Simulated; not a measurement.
Reactions of C2H2ClNS, SMILES `N=C(Cl)C=S`.

Isolated molecules relaxed with PBE0-D4/def2-TZVP; ΔE leaves out vibrations. CCSD(T)/CBS is the MP2 limit (def2-TZVPP, def2-QZVPP) plus CCSD(T) − MP2 in def2-TZVPP, frozen cores. This one scheme is used for every species, atoms too. No spin–orbit coupling; open shells (•) take unrestricted orbitals. Spin–orbit coupling would lower the free atoms: a little for C, Cl, S. Each species was taken in one conformer, which may not be the lowest.

| reaction | CCSD(T)/CBS(def2) (kJ/mol) |
| --- | --- |
| `N=C(Cl)C=S` → 2 C• + Cl• + 2 H• + N• + S• | ? |
| `N=C(Cl)C=S` + CH₃SH → `CSC=S` + `N=CCl` | -12 |
| `N=C(Cl)C=S` + H₂ → `N=CC=S` + HCl | -65 |
| `N=C(Cl)C=S` + `C=C(O)O` → `C=C(O)OC=S` + `N=CCl` | 31 |
| `N=C(Cl)C=S` + H₂O → `N=C(O)Cl` + `C=S` | 15 |
| `N=C(Cl)C=S` → `N=C=C(S)Cl` | 60 |
| `N=C(Cl)C=S` + NH₃ → `N=C(N)Cl` + `C=S` | ? |

Task: Fill in the missing values. (Estimate.)

Result: the program gave: `N=C(Cl)C=S` → 2 C• + Cl• + 2 H• + N• + S•: +2641.0 kJ/mol; `N=C(Cl)C=S` + NH₃ → `N=C(N)Cl` + `C=S`: -3.4 kJ/mol.

Largest T1 diagnostic: 0.016, for `C=S`.

Wall-clock times of runs on species here (2 to 10 atoms): PBE0-D4/def2-TZVPP single point (15 runs), 0.05 to 4 s each; PBE0-D4/def2-TZVP vibrational analysis (14 runs), 0.15 s to 2.5 min each. They ran on 2 to 4 threads of various AMD EPYC, Arm Neoverse and Intel Xeon processors (where recorded). Some hosts were shared with other jobs. The program was a development build.
